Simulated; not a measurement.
Input file:

```yaml
crystal:
  periodic: [false, false, false]
  atoms:
    - {symbol: Si, position_ang: [-0.000361, -0.002204, 1.083321]}
    - {symbol: P, position_ang: [-0.001194, -0.041152, -0.972623]}
    - {symbol: H, position_ang: [0.046770, 1.326007, -0.297465]}
basis:
  gaussian: {orbitals: def2-SVPD}
hamiltonian: {pseudopotentials: {relativity: none}}
correlation: {active_space: {ras: {orbitals: [5, 0, 41], electrons: 10, max_holes: 2, max_particles: 2}, fixed_orbitals: true}}
output: {forces: true}
```

```sh
$ dft run in.yaml --threads 1 --pin off --events-out ev --progress --plain --max-ram 2393MiB
```

The program prints:

```
526 factors; integrals over basis functions are off by at most 8.4e-4 eV
mean field evaluation 1: about -17142.3334 eV, gradient 1.2e1 eV
mean field evaluation 2: about -17142.3336 eV, gradient 1.2e1 eV
mean field evaluation 4: about -17143.0200 eV, gradient 1.5e0 eV
mean field evaluation 8: about -17143.0388 eV, gradient 9.4e-4 eV
mean field -17143.03876298 eV, -629.9950545703 hartree, gradient 2.0e-6 eV, S^2 0.000000; 0 other end points of the search recorded, 0 dependent functions left out
reference -17143.03876298 eV, -629.9950545703 hartree; 15, 15 occupied and 41, 41 virtual orbitals, 526 factors
state -17148.87711919 eV, -630.2096102038 hartree
the calculation of the forces begins
Total energy: -17148.87711919 eV, -630.2096102038 hartree
Atom 0 at    -0.000361    -0.002204     1.083321 Å, force     0.003344     0.094943    -0.002786 eV/Å
Atom 1 at    -0.001194    -0.041152    -0.972623 Å, force     0.017726     0.504571     0.155996 eV/Å
Atom 2 at     0.046770     1.326007    -0.297465 Å, force    -0.021070    -0.599514    -0.153210 eV/Å
Dipole moment:    -0.001332    -0.036369     0.197210 e Å
```

Forces (eV/Å):
```
Si   0.003  0.095 -0.003
P    0.018  0.505  0.156
H   -0.021 -0.600 -0.153
```

Ran on 1 thread of Intel Xeon, shared host: 11 s wall, 0.22 GiB peak host memory.
